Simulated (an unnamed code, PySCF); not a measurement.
Wanted: the gas-phase enthalpy of formation of C#CO at 298 K. Reaction (SMILES): C#CO + C (CH4) -> C#C (C2H2) [acetylene] + CO (CH4O); bond separation energy.

Structures are relaxed separately at B3LYP-D3(BJ)/def2-TZVP in the unnamed code. Valence correlation only, unless marked. UHF or UKS for open shells. Spin-orbit coupling is left out. No relativistic terms. CBS(X,Y): correlation extrapolated as X^-3; Hartree-Fock from the larger set. Thermal terms are rigid-rotor harmonic-oscillator values from B3LYP-D3(BJ) frequencies (PySCF) at 298.15 K and 1 atm. 1 Eh = 627.5095 kcal/mol. PBE is always shown; the other two functionals were drawn at random. The atomisation route leaves out scalar relativity and anharmonic zero-point terms, the atoms' spin-orbit terms, and in the frozen-core level the core correlation. Atomic data: G2/97 table in ASE.

Tabulated enthalpies of formation of the partners: C#C (C2H2) 54.6 kcal/mol, ATcT 1.112; C (CH4) -17.8 kcal/mol, ATcT 1.112; CO (CH4O) -48.0 kcal/mol, ATcT 1.112.

```
level                                  computed ΔH of the reaction (kcal/mol)  ΔHf by atomisation and measured atoms (kcal/mol)
-------------------------------------  --------------------------------------  ------------------------------------------------
PBE/def2-TZVPD (unnamed code)                                                   6.0                                               2.6
r2SCAN-D4/def2-TZVPD (unnamed code + dftd4)                                     5.4                                              22.7
wB97M-V/def2-TZVPD (unnamed code)                                               3.4                                              22.3
CCSD(T)/CBS(cc-pVTZ,cc-pVQZ) (unnamed code)                                     2.2                                              24.1
```

### Question
Derive ΔHf from the reaction at each level, and compare how far the levels part by the two routes.

### Answer

The partners sum to 24.4 kcal/mol (products minus other reactants), so ΔHf = (24.4 - ΔH):
- PBE/def2-TZVPD: 18.4; errors -3.8 by the reaction, -19.6 by atomisation
- r2SCAN-D4/def2-TZVPD: 19.0; errors -3.2 by the reaction, +0.5 by atomisation
- wB97M-V/def2-TZVPD: 21.0; errors -1.2 by the reaction, +0.1 by atomisation
- CCSD(T)/CBS(cc-pVTZ,cc-pVQZ): 22.2; errors +0.0 by the reaction, +1.9 by atomisation
All levels span 3.8 kcal/mol by the reaction and 21.5 by atomisation; without PBE they span 3.2 and 1.8. The errors are against the measured 22.2 kcal/mol (ATcT 1.112).
